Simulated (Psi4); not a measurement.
**One shape, several levels: C3H3N (acrylonitrile)**

We compute a comparison of 5 runs (BLYP/6-311+G**, PBE/6-311+G**, SVWN5/6-311+G**, TPSS/6-311+G**, revPBE/6-311+G**) of C3H3N (acrylonitrile). 

The calculation is run with Psi4 1.11.

## Step 1: The molecule

C3H3N: 7 atoms, total charge 0, spin state singlet. SMILES: `C=CC#N`. One bond was lengthened or shortened from a relaxed shape.

Bond lengths: C1–C2 1.728 Å, C2–C3 1.423 Å, C3–N4 1.152 Å, C1–H5 1.083 Å, C1–H6 1.083 Å, C2–H7 1.085 Å. Angles: C1–C2–C3 122.7°, C2–C3–N4 178.9°, C1–C2–H7 121.5°, C3–C2–H7 115.8°, C2–C1–H5 121.6°, C2–C1–H6 120.6°, H5–C1–H6 117.9°.

## Step 2: Energy and forces at BLYP/6-311+G(d,p) (run 1)

job.json reads:

```json
{
  "schema_name": "qcschema_input",
  "schema_version": 1,
  "molecule": {
    "schema_name": "qcschema_molecule",
    "schema_version": 2,
    "symbols": ["C", "C", "C", "N", "H", "H", "H"],
    "geometry": [-1.53925941, 1.97822011, -1.02523878, 0.70218443, 0.19883698, 0.54690564, 0.7810616, -2.48665281, 0.41352877, 0.87894942, -4.65959219, 0.33142017, -2.98261332, 1.10354148, -2.18314957, -1.5386169, 4.01885976, -0.87774566, 2.14663439, 1.07856119, 1.70595026],
    "molecular_charge": 0,
    "molecular_multiplicity": 1,
    "fix_symmetry": "c1"
  },
  "driver": "gradient",
  "model": {
    "method": "blyp",
    "basis": "6-311+G**"
  },
  "keywords": {
    "reference": "rks",
    "puream": true,
    "e_convergence": 1e-09,
    "d_convergence": 1e-08,
    "scf_type": "pk",
    "dft_radial_points": 99,
    "dft_spherical_points": 590,
    "scf_properties": ["WIBERG_LOWDIN_INDICES", "QUADRUPOLE", "MAYER_INDICES"]
  }
}
```

Run with:

```
psi4 --qcschema job.json -n 1 --memory 2200MB
```

stdout:

```text
[...]
  Running in c1 symmetry.
[...]
  Nuclear repulsion =   84.578612311006808
[...]
  Multiplicity = 1
[...]
  Nalpha       = 14
  Nbeta        = 14
[...]
    Number of basis functions: 106
[...]
   @RKS iter   1:  -170.35898044790645   -5.67437e-01   8.07039e-03 ADIIS/DIIS
[...]
   @RKS iter  13:  -170.75040393714747   -1.95541e-11   6.52908e-09 DIIS
[...]
  @RKS Final Energy:  -170.75040393714747
   => Energetics <=
    Nuclear Repulsion Energy =             84.5786123110068075
    One-Electron Energy =                -396.2205833999985884
    Two-Electron Energy =                 164.8960613571719875
    DFT Exchange-Correlation Energy =     -24.0044942053276493
    Empirical Dispersion Energy =           0.0000000000000000
    VV10 Nonlocal Energy =                  0.0000000000000000
    Total Energy =                       -170.7504039371474676
[...]
 Multipole Moments:
 ------------------------------------------------------------------------------------
     Multipole            Electronic (a.u.)      Nuclear  (a.u.)        Total (a.u.)
 ------------------------------------------------------------------------------------
 L = 1.  Multiply by 2.5417464519 to convert [e a0] to [Debye]
 Dipole X            :          1.1976735           -1.4384981           -0.2408246
 Dipole Y            :         -3.2999036            4.8417256            1.5418220
 Dipole Z            :          0.6709962           -0.7427096           -0.0717134
 Magnitude           :                                                    1.5621634
 L = 2.  Multiply by 1.3450342976 to convert [e a0^2] to [Debye ang]
 Quadrupole XX       :        -58.5466568           41.7646563          -16.7820004
 Quadrupole XY       :         61.7227844          -61.6872050            0.0355795
[...]
  -Total Gradient:
     Atom            X                  Y                   Z
    ------   -----------------  -----------------  -----------------
       1       -0.093203940918     0.074039132385    -0.065370109119
       2        0.092753076251    -0.058218793558     0.066162999244
       3        0.009240731123    -0.060869167299     0.002633175262
       4       -0.002616165184     0.047364730802     0.001423034891
       5       -0.001411596703     0.009386721723    -0.000395753430
       6       -0.007085509425    -0.002612957208    -0.005561194967
       7        0.002324234546    -0.009090269254     0.001108434037
[...]
```

The result, in JSON:

```text
{
 "driver": "gradient",
 "model": {
  "method": "blyp",
  "basis": "6-311+G**"
 },
 "success": true,
 "return_result": [-0.09320394091791065, 0.07403913238505583, -0.06537010911945393, 0.09275307625145637, -0.058218793558187945, 0.06616299924375302, 0.009240731123158315, -0.06086916729864694, 0.002633175261605109, -0.002616165183505832, 0.047364730802353594, 0.001423034890680682, -0.0014115967025998544, 0.009386721722811964, -0.0003957534297612253, -0.007085509424643146, -0.0026129572080375585, -0.0055611949665096, 0.0023242345460107172, -0.009090269254073038, 0.0011084340370454415],
 "properties": {
  "calcinfo_nbasis": 106,
  "calcinfo_nmo": 106,
  "calcinfo_nalpha": 14,
  "calcinfo_nbeta": 14,
  "calcinfo_natom": 7,
  "nuclear_repulsion_energy": 84.57861231100681,
  "return_energy": -170.75040393714747,
  "return_gradient": [-0.09320394091791065, 0.07403913238505583, -0.06537010911945393, 0.09275307625145637, -0.058218793558187945, 0.06616299924375302, 0.009240731123158315, -0.06086916729864694, 0.002633175261605109, -0.002616165183505832, 0.047364730802353594, 0.001423034890680682, -0.0014115967025998544, 0.009386721722811964, -0.0003957534297612253, -0.007085509424643146, -0.0026129572080375585, -0.0055611949665096, 0.0023242345460107172, -0.009090269254073038, 0.0011084340370454415],
  "scf_one_electron_energy": -396.2205833999986,
  "scf_two_electron_energy": 164.896061357172,
  "scf_xc_energy": -24.00449420532765,
  "scf_dipole_moment": [-0.24082459114287813, 1.5418220158211717, -0.07171344742655439],
  "scf_total_energy": -170.75040393714747,
  "scf_total_gradient": [-0.09320394091791065, 0.07403913238505583, -0.06537010911945393, 0.09275307625145637, -0.058218793558187945, 0.06616299924375302, 0.009240731123158315, -0.06086916729864694, 0.002633175261605109, -0.002616165183505832, 0.047364730802353594, 0.001423034890680682, -0.0014115967025998544, 0.009386721722811964, -0.0003957534297612253, -0.007085509424643146, -0.0026129572080375585, -0.0055611949665096, 0.0023242345460107172, -0.009090269254073038, 0.0011084340370454415],
  "scf_iterations": 13
 }
}
```

Run time: 19 s. Hardware: 1 thread of AMD EPYC 9R45 (Zen 5), shared host; peak memory 0.97 GiB.

## Step 3: Energy and gradient at PBE/6-311+G(d,p) (run 2)

c3h3n.xyz reads:

```xyz
7
C3H3N
C     -0.814541     1.046829    -0.542533
C      0.371580     0.105220     0.289410
C      0.413320    -1.315880     0.218830
N      0.465120    -2.465750     0.175380
H     -1.578331     0.583969    -1.155273
H     -0.814201     2.126689    -0.464483
H      1.135950     0.570750     0.902750
```

calc.py reads:

```python
import psi4

psi4.set_memory(2200000000)
psi4.set_num_threads(1)
psi4.set_output_file('c3h3n.out', False)

with open('c3h3n.xyz') as f:
    atoms = ''.join(f.readlines()[2:])
geom = psi4.geometry('0 1\n' + atoms + 'symmetry c1')

psi4.set_options({
    'basis': '6-311+G**',
    'puream': True,
    'e_convergence': 1e-09,
    'd_convergence': 1e-08,
    'scf_type': 'pk',
    'dft_radial_points': 99,
    'dft_spherical_points': 590,
})

E, wfn = psi4.gradient("PBE", molecule=geom, return_wfn=True)
psi4.oeprop(wfn, "DIPOLE", "QUADRUPOLE", "MULLIKEN_CHARGES", title="PBE")
print('gradient / Eh bohr^-1')
print(E.np.round(6))
print(f'energy = {wfn.energy():.10f} Eh')
```

Run with:

```
python calc.py
```

c3h3n.out:

```text
[...]
  Running in c1 symmetry.
[...]
  Nuclear repulsion =   84.578612244909692
[...]
  Multiplicity = 1
[...]
  Nalpha       = 14
  Nbeta        = 14
[...]
    Number of basis functions: 106
[...]
   @RKS iter   1:  -170.23161735525653   -5.99854e-01   7.57880e-03 DIIS/ADIIS
[...]
   @RKS iter  13:  -170.58175589836344   -2.17995e-11   6.68670e-09 DIIS
[...]
  @RKS Final Energy:  -170.58175589836344
   => Energetics <=
    Nuclear Repulsion Energy =             84.5786122449096922
    One-Electron Energy =                -396.1872631935722779
    Two-Electron Energy =                 164.8457560576370042
    DFT Exchange-Correlation Energy =     -23.8188610073378939
    Empirical Dispersion Energy =           0.0000000000000000
    VV10 Nonlocal Energy =                  0.0000000000000000
    Total Energy =                       -170.5817558983634399
[...]
  -Total Gradient:
     Atom            X                  Y                   Z
    ------   -----------------  -----------------  -----------------
       1       -0.097942308313     0.078219888512    -0.068663378933
       2        0.097431360075    -0.057971619074     0.069729371058
       3        0.009769087802    -0.065963822754     0.002667445897
       4       -0.002778264481     0.049241301295     0.001435082807
       5       -0.000303615947     0.010372716111     0.000515739112
       6       -0.007314147124    -0.004315264670    -0.005857268981
       7        0.001139222696    -0.009584226016     0.000173947722
[...]
 Multipole Moments:
 ------------------------------------------------------------------------------------
     Multipole            Electronic (a.u.)      Nuclear  (a.u.)        Total (a.u.)
 ------------------------------------------------------------------------------------
 L = 1.  Multiply by 2.5417464519 to convert [e a0] to [Debye]
 Dipole X            :          1.1944247           -1.4384981           -0.2440733
 Dipole Y            :         -3.3037556            4.8417256            1.5379700
 Dipole Z            :          0.6682548           -0.7427096           -0.0744548
 Magnitude           :                                                    1.5589956
 L = 2.  Multiply by 1.3450342976 to convert [e a0^2] to [Debye ang]
 Quadrupole XX       :        -58.3921373           41.7646563          -16.6274810
 Quadrupole XY       :         61.6801230          -61.6872048           -0.0070819
[...]
```

Standard output:

```text
gradient / Eh bohr^-1
[[-0.097942  0.07822  -0.068663]
 [ 0.097431 -0.057972  0.069729]
 [ 0.009769 -0.065964  0.002667]
 [-0.002778  0.049241  0.001435]
 [-0.000304  0.010373  0.000516]
 [-0.007314 -0.004315 -0.005857]
 [ 0.001139 -0.009584  0.000174]]
energy = -170.5817558984 Eh
```

Run time: 20 s. Hardware: 1 thread of AMD EPYC 9R45 (Zen 5), shared host; peak memory 0.96 GiB.

Runs 3 to 4 aren't shown in full; the table further down has their settings and results.

## Step 4: Energy and forces at revPBE/6-311+G(d,p) (run 5)

run.py reads:

```python
import psi4

psi4.set_memory(2200000000)
psi4.set_num_threads(1)
psi4.core.set_output_file('run.log', False)

geom = psi4.geometry("""
C     -1.53925941     1.97822011    -1.02523878
C      0.70218443     0.19883698     0.54690564
C      0.78106160    -2.48665281     0.41352877
N      0.87894942    -4.65959219     0.33142017
H     -2.98261332     1.10354148    -2.18314957
H     -1.53861690     4.01885976    -0.87774566
H      2.14663439     1.07856119     1.70595026
units bohr
symmetry c1
""")

options = {'basis': '6-311+G**', 'puream': True, 'e_convergence': 1e-09, 'd_convergence': 1e-08, 'scf_type': 'pk', 'dft_radial_points': 99, 'dft_spherical_points': 590}
psi4.set_options(options)

energy_value = psi4.gradient("revpbe")
print('gradient / Eh bohr^-1')
print(energy_value.np.round(6))
for k, v in sorted(psi4.core.scalar_variables().items()):
    print(f'{k:45s} {v:18.10f}')
```

Run with:

```
python run.py
```

run.log:

```text
[...]
  Running in c1 symmetry.
[...]
  Nuclear repulsion =   84.578612311006808
[...]
  Multiplicity = 1
[...]
  Nalpha       = 14
  Nbeta        = 14
[...]
    Number of basis functions: 106
[...]
   @RKS iter   1:  -170.42244196489622   -6.23907e-01   7.41179e-03 ADIIS/DIIS
[...]
   @RKS iter  13:  -170.75799730285632   -2.64322e-11   6.52786e-09 DIIS
[...]
    Orbital Energies [Eh]
    ---------------------
    Doubly Occupied:
       1A    -14.000164     2A     -9.991081     3A     -9.980440
       4A     -9.939688     5A     -0.844508     6A     -0.702174
       7A     -0.619623     8A     -0.471006     9A     -0.407172
      10A     -0.396165    11A     -0.342921    12A     -0.322281
      13A     -0.307112    14A     -0.238010
[...]
  @RKS Final Energy:  -170.75799730285632
   => Energetics <=
    Nuclear Repulsion Energy =             84.5786123110068075
    One-Electron Energy =                -396.1849017953849739
    Two-Electron Energy =                 164.8581738903248493
    DFT Exchange-Correlation Energy =     -24.0098817088029897
    Empirical Dispersion Energy =           0.0000000000000000
    VV10 Nonlocal Energy =                  0.0000000000000000
    Total Energy =                       -170.7579973028563245
[...]
 Multipole Moments:
 ------------------------------------------------------------------------------------
     Multipole            Electronic (a.u.)      Nuclear  (a.u.)        Total (a.u.)
 ------------------------------------------------------------------------------------
 L = 1.  Multiply by 2.5417464519 to convert [e a0] to [Debye]
 Dipole X            :          1.1957373           -1.4384981           -0.2427607
 Dipole Y            :         -3.3131107            4.8417256            1.5286149
 Dipole Z            :          0.6685771           -0.7427096           -0.0741326
 Magnitude           :                                                    1.5495457
[...]
  -Total Gradient:
     Atom            X                  Y                   Z
    ------   -----------------  -----------------  -----------------
       1       -0.096723747162     0.077112154037    -0.067818808011
       2        0.096323996237    -0.060520657197     0.068706068587
       3        0.009756973347    -0.068331396819     0.002487841925
       4       -0.003067400990     0.055899995158     0.001694907771
       5        0.000021047131     0.010387059466     0.000763067183
       6       -0.007210993895    -0.004750078249    -0.005810326917
       7        0.000901586393    -0.009798235604    -0.000021725585
[...]
```

Standard output:

```text
gradient / Eh bohr^-1
[[-9.6724e-02  7.7112e-02 -6.7819e-02]
 [ 9.6324e-02 -6.0521e-02  6.8706e-02]
 [ 9.7570e-03 -6.8331e-02  2.4880e-03]
 [-3.0670e-03  5.5900e-02  1.6950e-03]
 [ 2.1000e-05  1.0387e-02  7.6300e-04]
 [-7.2110e-03 -4.7500e-03 -5.8100e-03]
 [ 9.0200e-04 -9.7980e-03 -2.2000e-05]]
CURRENT ENERGY                                   -170.7579973029
CURRENT REFERENCE ENERGY                         -170.7579973029
DD SOLVATION ENERGY                                 0.0000000000
DFT FUNCTIONAL TOTAL ENERGY                      -170.7579973029
DFT TOTAL ENERGY                                 -170.7579973029
DFT VV10 ENERGY                                     0.0000000000
DFT XC ENERGY                                     -24.0098817088
GRID ELECTRONS ALPHA                               13.9999999610
GRID ELECTRONS BETA                                13.9999999610
GRID ELECTRONS TOTAL                               27.9999999220
NUCLEAR REPULSION ENERGY                           84.5786123110
ONE-ELECTRON ENERGY                              -396.1849017954
PCM POLARIZATION ENERGY                             0.0000000000
PE ENERGY                                           0.0000000000
SCF ITERATION ENERGY                             -170.7579973029
SCF ITERATIONS                                     13.0000000000
SCF TOTAL ENERGY                                 -170.7579973029
TWO-ELECTRON ENERGY                               164.8581738903
XC GRID RADIAL POINTS                              99.0000000000
XC GRID SPHERICAL POINTS                          590.0000000000
XC GRID TOTAL POINTS                           394598.0000000000
```

Wall time 20 s (1 thread of AMD EPYC 9R45 (Zen 5), shared host); peak memory 0.97 GiB.

## Step 5: All runs side by side

```tsv
run	level	energy (Eh)	dipole moment (D)	HOMO energy (eV)	LUMO energy (eV)	wall time
1	BLYP/6-311+G**	-170.750404	3.97	-6.39	-3.94	19 s
2	PBE/6-311+G**	-170.581756	3.96	-6.55	-4.07	20 s
3	SVWN5/6-311+G**	-169.266361	4.06	-6.77	-4.30	15 s
4	TPSS/6-311+G**	-170.827901	4.01	-6.50	-3.92	46 s
5	revPBE/6-311+G**	-170.757997	3.94	-6.48	-3.99	20 s
```

## Step 6: Summary of results

```
                       quantity          value
            run 5: total energy  -170.75800 Eh
           run 5: dipole moment         3.94 D
             run 5: HOMO energy       -6.48 eV
             run 5: LUMO energy       -3.99 eV
           run 5: HOMO–LUMO gap        2.49 eV
run 5: largest force on an atom     7.254 eV/Å
```

The dipole moment (its size) runs from 3.94 D (revPBE/6-311+G**) to 4.06 D (SVWN5/6-311+G**). The HOMO–LUMO gap runs from 2.45 eV (BLYP/6-311+G**) to 2.58 eV (TPSS/6-311+G**). Totals of different functionals can't be ranked against each other. All runs together took 2 min, the longest 46 s.
